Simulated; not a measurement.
## Which isomer of CH2NSi gives these data?

These gas-phase data were calculated for one isomer of CH2NSi at PBE0-D3(BJ)/def2-SVP (harmonic, unscaled wavenumbers; equilibrium rotational constants with average atomic masses):

* rotational constants: 130.8, 5.202, 5.075 GHz
* all wavenumbers above 1500 cm⁻¹: 2310, 2278, 2247

Candidates:

(1) `[C]#[N+][SiH2-]`, a doublet
(2) `[CH2]N=[Si]`, a doublet
(3) `N#C[SiH2]`, a doublet

Task: Which candidate do the data belong to? Where the bands don't settle it, estimate the moments of inertia from typical bond lengths.

Result: Candidate (3). The band at 2310 cm⁻¹ lies where the Si–H stretch is expected; (2) has no mode between 2000 and 2380 cm⁻¹. The rotational constants decide the rest: (1) would give 128.5, 5.909, 5.753 GHz.

The same quantities for all candidates:

```tsv
	rotational constants (GHz)	wavenumbers above 1500 cm⁻¹	E above the lowest, PBE0-D3(BJ)/def2-SVP (kcal/mol)
(1)	128.5, 5.909, 5.753	2265, 2231, 2181	15.0
(2)	282.8, 5.723, 5.609	3186, 3083, 1535	0.0
(3)	130.8, 5.202, 5.075	2310, 2278, 2247	8.7
```

Harmonic stretches to hydrogen usually lie a few per cent above observed fundamentals. Each candidate is one conformer. Open shells are spin-unrestricted. Programs: an electronic-structure code.

Cost: 6 timed runs behind this (inputs of 5 atoms) needed 26 to 73 s of wall time each (median 46 s), on one thread of Intel Xeon at 2.5 GHz (Skylake/Cascade Lake). Launch command: `dft run input.yaml --threads 1 --pin off --max-ram 2610MiB --events-out events.jsonl --progress --plain --runs-dir runs`. The hosts were shared with other jobs. The program was a development build.
